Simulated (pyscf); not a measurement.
Single points on ωB97X-D3(BJ)/def2-SVP structures (PySCF, gas phase).

### Question
Estimate the classical barrier height and the reaction energy of H₂N–AlH₂ (SMILES [NH2][AlH2]) + NH₃ (SMILES N) -> H₂N–AlH–NH₂ (SMILES [NH2][AlH][NH2]) + H₂ (SMILES [H][H]) at ωB97M-D3(BJ)/def2-TZVP. The step runs on the singlet surface, breaks Al–H, H–N and forms Al–N, H–H; take the separated reactants as zero.

### Answer
ΔE‡ = 0.31 eV, ΔE = -0.68 eV. Zero-point energy shifts the barrier by -0.03 eV. It is a four-centre exchange, with an imaginary mode of 1320i cm⁻¹. On the reactant side the descent ends in an adduct with a Al–N contact, 1.12 eV under the separated species and 1.37 eV under the saddle at ωB97X-D3(BJ)/def2-TZVP. What is counted as formed (Al–N) is already present as a longer contact in the reactant adduct; forming that adduct is a step of its own. At the saddle there is also a short Al–H contact that neither side keeps. The same reactants can also pass a hydrogen from NH₃ to the amide group, which then leaves as NH₃; this identity exchange only gives back H₂N–AlH₂ + NH₃ and makes no new product. This is the saddle that the search found; another between the same sides may lie lower.
